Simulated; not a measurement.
Input:

Input:
```yaml
crystal:
  periodic: [false, false, false]
  atoms:
    - {symbol: B, position_ang: [0.00000000, 0.00000000, 0.00000000]}
basis:
  gaussian:
    orbitals: aug-cc-pVQZ
magnetization: {spin_polarized: true, initial_magnetization: 1}
correlation: {method: ccsd_t, electrons: outside_noble_gas}
scf: {lower_state_search: full}
```

What final total energy does it print?

-24.60095 Eh (CCSD(T)/aug-cc-pVQZ). The basis has 80 functions.
